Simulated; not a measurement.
# BFH5N: reaction (ligand exchange), part 2 of 3

How high is the barrier for the reaction (ligand exchange)? Relax the two ends, then run a nudged elastic band between them. Meant to form: B1–F7, H8–H2; to break: B1–H2, H8–F7. The start is a guess near the saddle point, from which both ends are pulled out.

RKS B3LYP/def2-SVP. Earlier steps stand in the parts before.

### Step 4. Pulling towards end B

Springs on the bonds that form and break draw the guess towards this end; the thresholds are loose.

input.yaml reads:

```yaml
crystal:
  periodic: [false, false, false]
  atoms:
    - { symbol: B, position_ang: [0.0, 0.0, 0.0] }
    - { symbol: H, position_ang: [0.0, 0.0, 1.54] }
    - { symbol: H, position_ang: [1.0305, 0.0, -0.595] }
    - { symbol: "N", position_ang: [-1.3423, 0.0, -0.775] }
    - { symbol: H, position_ang: [-2.0112, -0.8164, -0.6764] }
    - { symbol: H, position_ang: [-1.5914, 0.8164, -1.4036] }
    - { symbol: F, position_ang: [-0.2026, 1.5239, 0.5108] }
    - { symbol: H, position_ang: [-0.1143, 0.86, 1.4996] }
basis:
  gaussian: { orbitals: def2-SVP }
hamiltonian:
  xc: b3lyp
relax:
  f_tol: 0.15
  max_steps: 25
  restrain:
    - { distance: [0, 6], at: 1.32, k: 30.0 }
    - { distance: [7, 1], at: 0.66, k: 30.0 }
    - { distance: [0, 1], at: 2.39, k: 30.0 }
    - { distance: [7, 6], at: 2.12, k: 30.0 }
output:
  orbitals: {}
```

Started as:

```
$ dft run input.yaml --threads 1 --pin off --max-ram 2048MiB --backend cpu --events-out ev --progress --plain --runs-dir out
```

Log:

```text
Warning: RAYON_NUM_THREADS=1 ignored (pool sized by the plan → 1); use --threads N
The last accepted step is kept in <dir> (removed where the run ends without a failure and the disk answers)
Engine: dft, aarch64-unknown-linux-gnu
Functional definition: B3LYP
  parameter a0 = 0.2
  parameter ax = 0.72
  parameter ac = 0.81
  exchange = (1 - a0 - ax)*slater_x + ax*b88_x + a0*exact_x
  correlation = (1 - ac)*vwn_rpa_c + ac*lyp_c
745 factors; integrals over basis functions are off by at most 5.0e-4 eV
mean field evaluation 1: about -4952.5930 eV, gradient 5.6e1 eV
mean field evaluation 2: about -4918.4237 eV, gradient 1.1e2 eV
mean field evaluation 4: about -4958.4455 eV, gradient 8.3e0 eV
mean field evaluation 8: about -4958.5674 eV, gradient 1.4e-1 eV
mean field -4958.56747818 eV, -182.2239937855 hartree, gradient 4.5e-5 eV, S^2 0.000000; 0 other end points of the search recorded, 0 dependent functions left out
the calculation of the forces begins
reference -4958.56769467 eV, -182.2240017413 hartree; 13, 13 occupied and 54, 54 virtual orbitals, 745 factors
relax step   1: F+E_penalty+E_count = -4958.56747818 eV  Δ(F+E_penalty+E_count) = +0.000e0 eV  max|allowed force component| = 3.928e0 eV/Å  E_restraint = 25.69372597 eV  max|allowed force component, restraints' pulls added| = 2.621e1 eV/Å  Δτ_max = 0.0000 Å  (24 SCF iters, accepted)
  distance B 0 - F 6 = 1.6199 Å
  distance H 7 - H 1 = 0.8685 Å
  distance B 0 - H 1 = 1.5400 Å
  distance H 7 - F 6 = 1.1943 Å
these checks for a lower state are left out or cut short: starts, cluster_reference, orbital_swaps, neighbouring_geometries, increment
745 factors; integrals over basis functions are off by at most 6.8e-4 eV
mean field evaluation 16: about -4958.5448 eV, gradient 1.6e1 eV
mean field -4959.92662256 eV, -182.2739414202 hartree, gradient 9.5e-6 eV, S^2 0.000000; 0 other end points of the search recorded, 0 dependent functions left out
the calculation of the forces begins
reference -4959.92683428 eV, -182.2739492007 hartree; 13, 13 occupied and 54, 54 virtual orbitals, 745 factors
relax step   2: F+E_penalty+E_count = -4959.92662256 eV  Δ(F+E_penalty+E_count) = -1.359e0 eV  max|allowed force component| = 5.224e0 eV/Å  E_restraint = 10.76646431 eV  max|allowed force component, restraints' pulls added| = 1.967e1 eV/Å  Δτ_max = 0.1984 Å  (33 SCF iters, accepted)
  distance B 0 - F 6 = 1.5498 Å
  distance H 7 - H 1 = 0.7868 Å
  distance B 0 - H 1 = 1.8840 Å
  distance H 7 - F 6 = 1.4933 Å
these checks for a lower state are left out or cut short: starts, cluster_reference, orbital_swaps, neighbouring_geometries, increment
745 factors; integrals over basis functions are off by at most 3.9e-4 eV
mean field -4961.29045948 eV, -182.3240615026 hartree, gradient 3.7e-5 eV, S^2 0.000000; 0 other end points of the search recorded, 0 dependent functions left out
the calculation of the forces begins
reference -4961.29066679 eV, -182.3240691211 hartree; 13, 13 occupied and 54, 54 virtual orbitals, 745 factors
relax step   3: F+E_penalty+E_count = -4961.29045948 eV  Δ(F+E_penalty+E_count) = -1.364e0 eV  max|allowed force component| = 3.404e0 eV/Å  E_restraint = 2.18413726 eV  max|allowed force component, restraints' pulls added| = 9.338e0 eV/Å  Δτ_max = 0.1950 Å  (27 SCF iters, accepted)
  distance B 0 - F 6 = 1.4187 Å
  distance H 7 - H 1 = 0.6927 Å
  distance B 0 - H 1 = 2.1643 Å
  distance H 7 - F 6 = 1.8304 Å
these checks for a lower state are left out or cut short: starts, cluster_reference, orbital_swaps, neighbouring_geometries, increment
745 factors; integrals over basis functions are off by at most 4.4e-4 eV
mean field evaluation 32: about -4962.0957 eV, gradient 4.0e-1 eV
mean field -4962.09654678 eV, -182.3536846642 hartree, gradient 8.4e-6 eV, S^2 0.000000; 0 other end points of the search recorded, 0 dependent functions left out
the calculation of the forces begins
reference -4962.09675587 eV, -182.3536923483 hartree; 13, 13 occupied and 54, 54 virtual orbitals, 745 factors
relax step   4: F+E_penalty+E_count = -4962.09654678 eV  Δ(F+E_penalty+E_count) = -8.061e-1 eV  max|allowed force component| = 2.072e0 eV/Å  E_restraint = 0.05707003 eV  max|allowed force component, restraints' pulls added| = 2.406e0 eV/Å  Δτ_max = 0.1946 Å  (26 SCF iters, accepted)
  distance B 0 - F 6 = 1.3105 Å
  distance H 7 - H 1 = 0.7196 Å
  distance B 0 - H 1 = 2.4019 Å
  distance H 7 - F 6 = 2.1153 Å
these checks for a lower state are left out or cut short: starts, cluster_reference, orbital_swaps, neighbouring_geometries, increment
745 factors; integrals over basis functions are off by at most 4.4e-4 eV
mean field -4962.49342077 eV, -182.3682695146 hartree, gradient 1.7e-5 eV, S^2 0.000000; 0 other end points of the search recorded, 0 dependent functions left out
the calculation of the forces begins
reference -4962.49363061 eV, -182.3682772260 hartree; 13, 13 occupied and 54, 54 virtual orbitals, 745 factors
relax step   5: F+E_penalty+E_count = -4962.49342077 eV  Δ(F+E_penalty+E_count) = -3.969e-1 eV  max|allowed force component| = 1.660e0 eV/Å  E_restraint = 0.07985803 eV  max|allowed force component, restraints' pulls added| = 1.660e0 eV/Å  Δτ_max = 0.1948 Å  (26 SCF iters, accepted)
  distance B 0 - F 6 = 1.3552 Å
  distance H 7 - H 1 = 0.7187 Å
  distance B 0 - H 1 = 2.4003 Å
  distance H 7 - F 6 = 2.1430 Å
these checks for a lower state are left out or cut short: starts, cluster_reference, orbital_swaps, neighbouring_geometries, increment
745 factors; integrals over basis functions are off by at most 4.4e-4 eV
mean field -4962.76718599 eV, -182.3783302006 hartree, gradient 1.8e-5 eV, S^2 0.000000; 0 other end points of the search recorded, 0 dependent functions left out
the calculation of the forces begins
reference -4962.76739493 eV, -182.3783378793 hartree; 13, 13 occupied and 54, 54 virtual orbitals, 745 factors
relax step   6: F+E_penalty+E_count = -4962.76718599 eV  Δ(F+E_penalty+E_count) = -2.738e-1 eV  max|allowed force component| = 1.613e0 eV/Å  E_restraint = 0.07259075 eV  max|allowed force component, restraints' pulls added| = 1.063e0 eV/Å  Δτ_max = 0.2000 Å  (25 SCF iters, accepted)
  distance B 0 - F 6 = 1.3505 Å
  distance H 7 - H 1 = 0.7181 Å
  distance B 0 - H 1 = 2.4007 Å
  distance H 7 - F 6 = 2.1405 Å
these checks for a lower state are left out or cut short: starts, cluster_reference, orbital_swaps, neighbouring_geometries, increment
745 factors; integrals over basis functions are off by at most 4.6e-4 eV
mean field -4962.92529670 eV, -182.3841406622 hartree, gradient 1.4e-5 eV, S^2 0.000000; 0 other end points of the search recorded, 0 dependent functions left out
the calculation of the forces begins
reference -4962.92550473 eV, -182.3841483071 hartree; 13, 13 occupied and 54, 54 virtual orbitals, 745 factors
relax step   7: F+E_penalty+E_count = -4962.92529670 eV  Δ(F+E_penalty+E_count) = -1.581e-1 eV  max|allowed force component| = 1.594e0 eV/Å  E_restraint = 0.06341615 eV  max|allowed force component, restraints' pulls added| = 4.956e-1 eV/Å  Δτ_max = 0.2000 Å  (26 SCF iters, accepted)
  distance B 0 - F 6 = 1.3420 Å
  distance H 7 - H 1 = 0.7185 Å
  distance B 0 - H 1 = 2.3994 Å
  distance H 7 - F 6 = 2.1354 Å
these checks for a lower state are left out or cut short: starts, cluster_reference, orbital_swaps, neighbouring_geometries, increment
745 factors; integrals over basis functions are off by at most 4.5e-4 eV
mean field evaluation 64: about -4962.8880 eV, gradient 1.5e-5 eV
mean field -4962.88800618 eV, -182.3827702608 hartree, gradient 1.5e-5 eV, S^2 0.000000; 0 other end points of the search recorded, 0 dependent functions left out
the calculation of the forces begins
reference -4962.88821448 eV, -182.3827779158 hartree; 13, 13 occupied and 54, 54 virtual orbitals, 745 factors
relax step   8: F+E_penalty+E_count = -4962.88800618 eV  Δ(F+E_penalty+E_count) = +3.729e-2 eV  max|allowed force component| = 1.691e0 eV/Å  E_restraint = 0.05277362 eV  max|allowed force component, restraints' pulls added| = 5.582e-1 eV/Å  Δτ_max = 0.1997 Å  (26 SCF iters, rejected (line search))
  distance B 0 - F 6 = 1.3330 Å
  distance H 7 - H 1 = 0.7161 Å
  distance B 0 - H 1 = 2.4014 Å
  distance H 7 - F 6 = 2.1283 Å
these checks for a lower state are left out or cut short: starts, cluster_reference, orbital_swaps, neighbouring_geometries, increment
745 factors; integrals over basis functions are off by at most 4.6e-4 eV
mean field -4962.95687378 eV, -182.3853010985 hartree, gradient 4.8e-5 eV, S^2 0.000000; 0 other end points of the search recorded, 0 dependent functions left out
the calculation of the forces begins
reference -4962.95708073 eV, -182.3853087038 hartree; 13, 13 occupied and 54, 54 virtual orbitals, 745 factors
relax step   9: F+E_penalty+E_count = -4962.95687378 eV  Δ(F+E_penalty+E_count) = -3.158e-2 eV  max|allowed force component| = 1.647e0 eV/Å  E_restraint = 0.05623829 eV  max|allowed force component, restraints' pulls added| = 1.606e-1 eV/Å  Δτ_max = 0.0998 Å  (23 SCF iters, accepted)
  distance B 0 - F 6 = 1.3363 Å
  distance H 7 - H 1 = 0.7172 Å
  distance B 0 - H 1 = 2.3995 Å
  distance H 7 - F 6 = 2.1309 Å
these checks for a lower state are left out or cut short: starts, cluster_reference, orbital_swaps, neighbouring_geometries, increment
745 factors; integrals over basis functions are off by at most 4.6e-4 eV
mean field -4962.95821061 eV, -182.3853502260 hartree, gradient 4.4e-5 eV, S^2 0.000000; 0 other end points of the search recorded, 0 dependent functions left out
the calculation of the forces begins
reference -4962.95841756 eV, -182.3853578312 hartree; 13, 13 occupied and 54, 54 virtual orbitals, 745 factors
relax step  10: F+E_penalty+E_count = -4962.95821061 eV  Δ(F+E_penalty+E_count) = -1.337e-3 eV  max|allowed force component| = 1.673e0 eV/Å  E_restraint = 0.05363522 eV  max|allowed force component, restraints' pulls added| = 3.951e-2 eV/Å  Δτ_max = 0.0343 Å  (23 SCF iters, accepted)
  distance B 0 - F 6 = 1.3342 Å
  distance H 7 - H 1 = 0.7164 Å
  distance B 0 - H 1 = 2.3996 Å
  distance H 7 - F 6 = 2.1297 Å
745 factors; integrals over basis functions are off by at most 4.6e-4 eV
mean field -4962.95821061 eV, -182.3853502260 hartree, gradient 4.4e-5 eV, S^2 0.000000; 1 other end points of the search recorded, 0 dependent functions left out
the calculation of the forces begins
reference -4962.95841756 eV, -182.3853578312 hartree; 13, 13 occupied and 54, 54 virtual orbitals, 745 factors
Total energy: -4962.95841756 eV, -182.3853578312 hartree
Atom 0 at    -0.074553     0.417379    -0.409295 Å, force    -0.071406    -0.318898    -0.414478 eV/Å
Atom 1 at    -0.148919     0.056137     1.961841 Å, force    -0.471167    -1.672706     0.464907 eV/Å
Atom 2 at     0.838552    -0.367771    -0.416553 Å, force     0.023913    -0.027601    -0.014118 eV/Å
Atom 3 at    -1.345409     0.049859    -0.852873 Å, force     0.006663     0.005845     0.008372 eV/Å
Atom 4 at    -1.559161    -0.881847    -1.182433 Å, force    -0.007513    -0.021669    -0.009494 eV/Å
Atom 5 at    -2.129799     0.692435    -0.870078 Å, force    -0.006233     0.001851     0.006019 eV/Å
Atom 6 at     0.145566     1.674790    -0.021220 Å, force     0.090828     0.531818    -0.143121 eV/Å
Atom 7 at     0.042423     0.742917     1.891011 Å, force     0.434916     1.501362     0.101913 eV/Å
Dipole moment:    -0.406685    -0.254892    -0.159979 e Å
```

It took 33 s on 1 thread of Arm Neoverse N1, shared host; peak memory 0.13 GiB.

The steps of the relaxation:

```tsv
step	energy from step 1 (eV)	largest force component (eV/Å)
1	0.0000	3.9284
2	-1.3591	5.2240
3	-2.7230	3.4044
4	-3.5291	2.0717
5	-3.9259	1.6600
6	-4.1997	1.6126
7	-4.3578	1.5937
8x	-4.3205	1.6906
9	-4.3894	1.6473
10	-4.3907	1.6727
```

Step 1 is the start. 1 step was tried and not accepted (8; marked x where the table lists them). Energies and forces in the table leave out the springs, which the log lists apart; the run stops on the force with the springs' pull added.

After: Bond lengths: B1–H3 1.204 Å, B1–N4 1.395 Å, N4–H5 1.011 Å, N4–H6 1.014 Å, B1–F7 1.334 Å, H2–H8 0.716 Å. Angles: H3–B1–N4 121.1°, H3–B1–F7 119.4°, N4–B1–F7 119.4°, B1–N4–H5 122.6°, B1–N4–H6 122.9°, H5–N4–H6 114.5°.

### Step 5. End point B

It starts where the restrained run ended.

input.yaml reads:

```yaml
crystal:
  periodic: [false, false, false]
  atoms:
    - { symbol: B, position_ang: [-0.074553, 0.417379, -0.409295] }
    - { symbol: H, position_ang: [-0.148919, 0.056137, 1.961841] }
    - { symbol: H, position_ang: [0.838552, -0.367771, -0.416553] }
    - { symbol: "N", position_ang: [-1.345409, 0.049859, -0.852873] }
    - { symbol: H, position_ang: [-1.559161, -0.881847, -1.182433] }
    - { symbol: H, position_ang: [-2.129799, 0.692435, -0.870078] }
    - { symbol: F, position_ang: [0.145566, 1.67479, -0.02122] }
    - { symbol: H, position_ang: [0.042423, 0.742917, 1.891011] }
basis:
  gaussian: { orbitals: def2-SVP }
hamiltonian:
  xc: b3lyp
relax:
  f_tol: 0.03
  max_steps: 50
output:
  orbitals: {}
```

Started as:

```
$ dft run input.yaml --threads 1 --pin off --max-ram 2048MiB --backend cpu --events-out ev --progress --plain --runs-dir out
```

Log, cut to the lines that bear on the results:

```text
Warning: RAYON_NUM_THREADS=1 ignored (pool sized by the plan → 1); use --threads N
[...]
[... 1 set-up line as earlier in the session ...]
[...]
732 factors; integrals over basis functions are off by at most 4.0e-4 eV
[...]
mean field -4962.95821757 eV, -182.3853504817 hartree, gradient 4.9e-5 eV, S^2 0.000000; 0 other end points of the search recorded, 0 dependent functions left out
[...]
reference -4962.95842553 eV, -182.3853581241 hartree; 13, 13 occupied and 54, 54 virtual orbitals, 732 factors
[...]
relax step  25: F+E_penalty+E_count = -4963.18085037 eV  Δ(F+E_penalty+E_count) = -2.169e-4 eV  max|allowed force component| = 4.948e-2 eV/Å  Δτ_max = 0.0516 Å  (23 SCF iters, accepted)
relax step  26: F+E_penalty+E_count = -4963.18096044 eV  Δ(F+E_penalty+E_count) = -1.101e-4 eV  max|allowed force component| = 6.186e-2 eV/Å  Δτ_max = 0.0318 Å  (23 SCF iters, accepted)
relax step  27: F+E_penalty+E_count = -4963.18105324 eV  Δ(F+E_penalty+E_count) = -9.279e-5 eV  max|allowed force component| = 5.987e-2 eV/Å  Δτ_max = 0.0256 Å  (23 SCF iters, accepted)
[...]
```

### Step 6. The log goes on: end point B relaxed

Output, continued, cut to the lines that bear on the results:

```text
reference -4963.18141662 eV, -182.3935528957 hartree; 13, 13 occupied and 54, 54 virtual orbitals, 732 factors
relax step  28: F+E_penalty+E_count = -4963.18117966 eV  Δ(F+E_penalty+E_count) = -1.264e-4 eV  max|allowed force component| = 5.645e-2 eV/Å  Δτ_max = 0.0423 Å  (23 SCF iters, accepted)
[...]
Atom 4 at    -1.597804    -0.376450    -2.291800 Å, force     0.004393     0.010465     0.021988 eV/Å
Atom 5 at    -2.267450     0.408656    -0.934651 Å, force     0.006257    -0.004133    -0.006330 eV/Å
Atom 6 at    -0.028962     0.691231     0.399618 Å, force    -0.000045    -0.001247    -0.004897 eV/Å
Atom 7 at     0.205823     0.882408     2.861352 Å, force     0.000508     0.000512     0.008809 eV/Å
Dipole moment:    -0.409792    -0.104446    -0.383014 e Å
```

Wall time 97 s (1 thread of Arm Neoverse N1, shared host); peak memory 0.13 GiB.

Relaxation path, one in 2:

```tsv
step	energy from step 1 (eV)	largest force component (eV/Å)
1	0.0000	1.6727
3	-0.1715	0.3315
5	-0.1933	0.1355
7x	-0.1954	0.4923
9	-0.2003	0.0439
11	-0.2040	0.0629
13	-0.2081	0.1639
15	-0.2130	0.2243
17	-0.2173	0.0784
19	-0.2191	0.1603
21	-0.2217	0.0283
23	-0.2223	0.0313
25	-0.2226	0.0495
27	-0.2228	0.0599
29	-0.2231	0.0512
31x	-0.2229	0.0741
33	-0.2233	0.0141
35	-0.2234	0.0220
```

Step 1 is the start. 3 steps were tried and not accepted (7, 10, 31; marked x where the table lists them).

After: Bond lengths: B1–H3 1.206 Å, B1–N4 1.393 Å, N4–H5 1.012 Å, N4–H6 1.015 Å, B1–F7 1.344 Å. Angles: H3–B1–N4 121.8°, H3–B1–F7 118.9°, N4–B1–F7 119.4°, B1–N4–H5 122.7°, B1–N4–H6 122.8°, H5–N4–H6 114.5°.

[end of part 2 of 3]
